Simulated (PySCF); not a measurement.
# Li2 (lithium dimer) at HF/STO-3G

What is the vertical ionisation energy of Li2 (lithium dimer) at HF/STO-3G? Input form: a Python script.

The calculation is run with PySCF 2.14.0.

3 further runs of the same task are left out: 3 set aside as unsound or not needed.

### 1 Starting point

Li2: 2 atoms, total charge 0, spin state singlet. SMILES: `[Li][Li]`. The bond length is the measured one.

Bond lengths: Li1–Li2 2.673 Å.

### 2 A single-point energy at HF/STO-3G

calc.py

```python
# lithium dimer
from pyscf import gto

mol = gto.M(
    atom='''
Li   0.000000   0.000000   0.000000
Li   0.000000   0.000000   2.672900
''',
    charge=0,
    verbose=3,
    max_memory=1860,
    basis='sto-3g',
)

mf = mol.RHF()
mf.conv_tol = 1e-10
mf.kernel()
if not mf.converged:
    mf = mf.newton().run(mf.mo_coeff, mf.mo_occ)

e_tot = mf.e_tot
print('E = %.10f Eh' % e_tot)
```

Started as:

```bash
$ OMP_NUM_THREADS=1 python calc.py
```

Output:

```text
converged SCF energy = -14.638724996349
E = -14.6387249963 Eh
```

It took 0.74 s on 1 thread of Arm Neoverse V1, shared host; peak memory 0.12 GiB.

### 3 The doublet cation, same level

calc.py

```python
from pyscf import gto, scf

mol = gto.M(
    atom=[
    ('Li', (0.000000, 0.000000, 0.000000)),
    ('Li', (0.000000, 0.000000, 2.672900)),
],
    spin=1,
    max_memory=1860,
    verbose=4,
    charge=1,
    basis='sto-3g',
)

mf = scf.UHF(mol)
mf.conv_tol = 1e-10
mf.kernel()
if not mf.converged:
    mf = mf.newton().run(mf.mo_coeff, mf.mo_occ)

energy = mf.e_tot
print('Final energy', energy)
```

Started as:

```bash
$ OMP_NUM_THREADS=1 python calc.py
```

Output:

```text
PySCF version 2.14.0

[INPUT] num. atoms = 2
[INPUT] num. electrons = 5
[INPUT] charge = 1
[INPUT] spin (= nelec alpha-beta = 2S) = 1
[INPUT] symmetry False subgroup None
[INPUT] Mole.unit = angstrom
[INPUT] Symbol           X                Y                Z      unit          X                Y                Z       unit  Magmom
[INPUT]  1 Li     0.000000000000   0.000000000000   0.000000000000 AA    0.000000000000   0.000000000000   0.000000000000 Bohr   0.0
[INPUT]  2 Li     0.000000000000   0.000000000000   2.672900000000 AA    0.000000000000   0.000000000000   5.051048958350 Bohr   0.0

nuclear repulsion = 1.78180811039695
number of shells = 6
number of NR pGTOs = 30
number of NR cGTOs = 10
basis = sto-3g
ecp = {}

******** <class 'pyscf.scf.uhf.UHF'> ********
method = UHF
initial guess = minao
damping factor = 0
level_shift factor = 0
DIIS = <class 'pyscf.scf.diis.CDIIS'>
diis_start_cycle = 1
diis_space = 8
diis_damp = 0
SCF conv_tol = 1e-10
SCF conv_tol_grad = None
SCF max_cycles = 50
direct_scf = True
direct_scf_tol = 1e-13
number electrons alpha = 3  beta = 2
Set gradient conv threshold to 1e-05
init E= -14.5489335199581
[... the frontier-level lines of each cycle are left out ...]

cycle= 1 E= -14.483599751681  delta_E= 0.0653  |g|= 0.0523  |ddm|= 0.82
cycle= 2 E= -14.4963169069076  delta_E= -0.0127  |g|= 0.0311  |ddm|= 0.191
cycle= 3 E= -14.5024264517633  delta_E= -0.00611  |g|= 0.00301  |ddm|= 0.219
cycle= 4 E= -14.5024756462503  delta_E= -4.92e-05  |g|= 0.000268  |ddm|= 0.0201
cycle= 5 E= -14.502475788855  delta_E= -1.43e-07  |g|= 7.7e-06  |ddm|= 0.00106
cycle= 6 E= -14.5024757888845  delta_E= -2.95e-11  |g|= 4.18e-07  |ddm|= 8.81e-06
Extra cycle  E= -14.5024757888846  delta_E= -7.46e-14  |g|= 5.62e-08  |ddm|= 4.65e-07
converged SCF energy = -14.5024757888846  <S^2> = 0.75000582  2S+1 = 2.0000058
Final energy -14.502475788884592
```

Wall time 0.64 s (1 thread of Arm Neoverse V1, shared host); peak memory 0.099 GiB.

### 4 What came out

Level: HF/STO-3G.

| quantity | value |
| --- | --- |
| singlet Li2: total energy | -14.63872 Eh |
| singlet Li2: dipole moment | 0.00 D |
| singlet Li2: HOMO energy | -4.07 eV |
| singlet Li2: LUMO energy | 2.25 eV |
| singlet Li2: HOMO–LUMO gap | 6.32 eV |
| doublet cation: total energy | -14.50248 Eh |
| doublet cation: HOMO energy (highest over α and β) | -11.66 eV |
| doublet cation: LUMO energy (lowest over α and β) | -3.56 eV |
| doublet cation: ⟨S²⟩ | 0.750 |
| vertical ionisation energy (to the doublet cation) | 3.708 eV |

In words: Removing an electron at fixed nuclei costs 3.71 eV (358 kJ/mol). −ε(HOMO) before ionisation, 4.07 eV, is 0.36 eV above this ionisation energy. In a minimal basis such a difference can be off by several eV, whatever the method.
